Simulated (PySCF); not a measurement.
# One shape, several levels: doublet NOF+

We compute a comparison of 6 runs (UHF/STO-3G, U-wB97M-V/def2-TZVPP, UBHLYP/def2-TZVPP, UPBE/def2-TZVPP, USVWN5/def2-TZVPP, UTPSS/def2-TZVPP) of doublet NOF+. 

The results are computed with PySCF 2.14.0.

5 further runs of the same task are left out: 5 set aside as unsound or not needed. Runs told in other sessions of the task aren't counted.

**1. The structure to begin with**

The species is NOF+ (3 atoms), meant as a doublet with charge +1. SMILES of the parent species: `O=NF`. The shape is that of a GFN2-xTB optimisation. That shape belongs to the parent species and isn't relaxed for this state.

Bond lengths: O1–N2 1.139 Å, N2–F3 1.492 Å. Angles: O1–N2–F3 111.3°.

**2. The energy at UHF/STO-3G (run 1)**

Contents of geometry.xyz:

```xyz
3

O      0.881240     0.243070     0.511850
N      0.147270    -0.481640     0.029090
F     -1.028520     0.238580    -0.540950
```

Contents of calc.py:

```python
from pyscf import gto

mol = gto.Mole()
mol.atom = 'geometry.xyz'
mol.max_memory = 1860
mol.charge = 1
mol.verbose = 3
mol.basis = 'sto-3g'
mol.spin = 1
mol.build()

mf = mol.UHF()
mf.conv_tol = 1e-10
mf.kernel()
if not mf.converged:
    mf = mf.newton().run(mf.mo_coeff, mf.mo_occ)

e_tot = mf.e_tot
print('Final energy', e_tot)
```

Started as:

```console
$ OMP_NUM_THREADS=1 python calc.py
```

What it wrote:

```text
converged SCF energy = -225.183522228961  <S^2> = 1.0782813  2S+1 = 2.3050217
Final energy -225.1835222289607
```

Wall time 0.72 s (1 thread of Arm Neoverse V2, shared host); peak memory 0.12 GiB.

**3. A single-point energy at U-wB97M-V/def2-TZVPP (run 2)**

Contents of mol.xyz:

```xyz
3

O      0.881240     0.243070     0.511850
N      0.147270    -0.481640     0.029090
F     -1.028520     0.238580    -0.540950
```

Contents of input.py:

```python
from pyscf import gto, dft

mol = gto.M(
    atom='mol.xyz',
    charge=1,
    verbose=3,
    max_memory=1860,
    spin=1,
    basis='def2-tzvpp',
)

mf = dft.UKS(mol)
mf.xc = 'wb97m-v'
mf.conv_tol = 1e-10
mf.grids.level = 5
mf.nlcgrids.level = 1
mf.kernel()
if not mf.converged:
    mf = mf.newton().run(mf.mo_coeff, mf.mo_occ)

energy = mf.e_tot
print('Final energy', energy)
```

Started as:

```console
$ OMP_NUM_THREADS=1 python input.py
```

What it wrote:

```text
WARN: HOMO -0.328514543121649 >= LUMO -0.328514543121656

converged SCF energy = -229.282913619693  <S^2> = 0.76829232  2S+1 = 2.0182094
Final energy -229.282913619693
```

Run time: 75 s. Hardware: 1 thread of Arm Neoverse V2, shared host; peak memory 0.51 GiB.

Runs 3 to 5 aren't shown in full; the table further down has their settings and results.

**4. The energy at UTPSS/def2-TZVPP (run 6)**

Contents of calc.py:

```python
from pyscf import gto, dft

mol = gto.M(
    atom='''
O      1.665302     0.459336     0.967256
N      0.278300    -0.910168     0.054972
F     -1.943621     0.450851    -1.022247
''',
    unit='bohr',
    verbose=4,
    charge=1,
    spin=1,
    max_memory=1860,
    basis='def2-tzvpp',
)

mf = dft.UKS(mol)
mf.xc = 'tpss'
mf.conv_tol = 1e-10
mf.grids.level = 5
mf.kernel()
if not mf.converged:
    mf = mf.newton().run(mf.mo_coeff, mf.mo_occ)

e_final = mf.e_tot
print(f'total energy: {e_final:.8f} hartree')
```

Started as:

```console
$ OMP_NUM_THREADS=1 python calc.py
```

What it wrote:

```text
PySCF version 2.14.0

[... 114 lines left out ...]
converged SCF energy = -229.37991492059  <S^2> = 0.75923729  2S+1 = 2.0092161
total energy: -229.37991492 hartree
```

It took 44 s on 1 thread of Arm Neoverse V2, shared host; peak memory 0.5 GiB.

**5. Overview of the runs**

```csv
run,level,integration grid,nlc grid,energy (Eh),HOMO energy (eV),LUMO energy (eV),⟨S²⟩,wall time
1,UHF/STO-3G,–,–,-225.183522,-24.25,-7.85,1.078,0.72 s
2,U-wB97M-V/def2-TZVPP,5,1,-229.282914,-23.39,-13.82,0.768,75 s
3,UBHLYP/def2-TZVPP,5,–,-229.215445,-23.23,-14.55,0.803,24 s
4,UPBE/def2-TZVPP,5,–,-229.135634,-19.02,-17.64,0.755,16 s
5,USVWN5/def2-TZVPP,5,–,-227.756089,-19.20,-18.07,0.752,11 s
6,UTPSS/def2-TZVPP,5,–,-229.379915,-19.20,-17.43,0.759,44 s
```

**6. What came out**

```
                                 quantity          value
                      run 6: total energy  -229.37991 Eh
run 6: HOMO energy (highest over α and β)      -19.20 eV
 run 6: LUMO energy (lowest over α and β)      -17.43 eV
                              run 6: ⟨S²⟩          0.759
```

In words: Totals of different functionals can't be ranked against each other. In run 1 the basis is minimal, so the values are rough. Spin contamination of the reference: run 1 ⟨S²⟩ = 1.08. All runs together took 2.9 min, the longest 75 s.
